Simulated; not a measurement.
## Surface energy of the (0001) face of hcp Y at several levels of theory

No measured value is used here.

```csv
level (code),value (J/m²)
LDA,[?]
PBE,1.00
PBEsol,1.11
```

Problem. Complete the blanks.

Solution. 
- LDA, value (J/m²): 1.15

Computed faces are unreconstructed. Each level is taken at its own relaxed cell. The program's density-functional and Hartree–Fock values are scalar-relativistic unless marked +SOC, with PAW data made under PBE.
